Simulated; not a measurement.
# CO ··· CH2F2

The pair of CO (SMILES [C-]#[O+], atoms 1–2) and CH2F2 (SMILES FCF, atoms 3–7), both closed shells, in one local arrangement (a lower one may exist), relaxed at PBE0-D4/def2-TZVP:

| atom | x (Å) | y (Å) | z (Å) |
| --- | --- | --- | --- |
| C1 | 0.3529 | 0.2926 | -2.2593 |
| O2 | -0.3143 | -0.0919 | -3.0765 |
| F3 | -1.0935 | 0.5861 | 0.6884 |
| C4 | 0.0463 | -0.0076 | 1.1099 |
| F5 | 0.0683 | -1.2745 | 0.6369 |
| H6 | 0.8995 | 0.5365 | 0.6975 |
| H7 | 0.0411 | -0.0411 | 2.2029 |

Program: an electronic-structure code. Basis: def2-TZVPPD, with def2-QZVPPD for the basis limit. Cores are frozen in the correlated methods. B3LYP uses VWN-RPA correlation. Extrapolation: Hartree–Fock as exp(−7.88 √X), correlation as X^−2.97. Interaction energies count from these two fragments, frozen as in the pair, with the counterpoise correction; negative means bound.

Task: What is the interaction energy by CCSD(T) at an estimated basis limit (MP2 extrapolated from triple and quadruple zeta, plus CCSD(T) − MP2 in triple zeta)? (Judge from chemistry; the value comes from the calculation.)

Result: By the calculation: -5.0 kJ/mol. Hartree–Fock alone gives 0.2 kJ/mol at the basis limit, so without correlation the pair would not bind at this distance. It counts from the two fragments frozen as in the pair.

The same quantity by other methods in triple zeta, and each one's difference from that estimate:
```
   method  E_int (kJ/mol)  difference
   PBE-D4            -5.6        -0.6
revPBE-D4            -4.2         0.8
  BLYP-D4            -4.0         1.0
r2SCAN-D4            -4.9         0.1
   B97M-V            -5.3        -0.2
  PBE0-D4            -5.1        -0.1
 B3LYP-D4            -4.6         0.4
 HSE06-D4            -5.1        -0.1
  wB97X-V            -5.4        -0.4
  wB97M-V            -5.1        -0.1
   B2PLYP            -2.6         2.5
       HF             0.2         5.2
      MP2            -4.6         0.4
     CCSD            -3.8         1.3
  CCSD(T)            -4.5         0.5
```
Differences are method less estimate.

Task: Which atoms make the shortest contact between the fragments?

Result: C1 and H6, 3.02 Å apart.

Basis-set superposition shift (counterpoise-corrected less uncorrected): CCSD(T) 1.3; MP2 1.3; HF 0.1; PBE0-D4 0.2; wB97M-V 0.2 kJ/mol.

The T1 diagnostic stays at or below 0.020.

For scale, one of the runs: CCSD(T)/def2-TZVPPD, 228 basis functions, launched by `dft run in.yaml --threads 4 --pin off --events-out ev --progress --plain --max-ram 9574MiB`. Time: 55 s of wall clock on 4 CPU threads of an Intel Xeon Platinum 8375C; the host was shared. Peak host memory: 4.3 GiB.
